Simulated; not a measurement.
In DFT-LDA with PAW potentials, SiMo$_{3}$ in the A15 (Cr3Si type) structure (Pm-3n) relaxes to a = 4.833 Å. Its formation energy from the elements is -0.37 eV/atom, with no fitted shifts.

Electronic character: metallic (no gap).

The bulk modulus is 279 GPa. The relaxed-ion elastic constants in GPa are C11 = 520, C12 = 159, C44 = 122. The elastic constants imply a Debye temperature near 538 K. The highest mode at Γ lies at 343 cm⁻¹.

Measured, for comparison: ΔH_f (eV/atom) -0.32 [room temperature; 298 K; as given in CRC Handbook of Chemistry and Physics, Standard Thermodynamic Properties of Chemical Substances] against -0.37. The calculation is for a static lattice.

The LDA relaxation kept the symmetry of its start. The run is not spin-polarised. As this level gives no gap, shear constants depend on the k-mesh and smearing (Fermi–Dirac, 0.1 eV here). As this level gives no gap, phonon frequencies hold no LO–TO term and depend on the k-mesh and smearing (Fermi–Dirac, 0.1 eV here). The references are the lowest solids computed at this level, not always the standard phases. Scalar-relativistic: spin–orbit coupling is off unless named, which matters more the heavier the elements.

Potentials: the later of the program's two PAW sets.
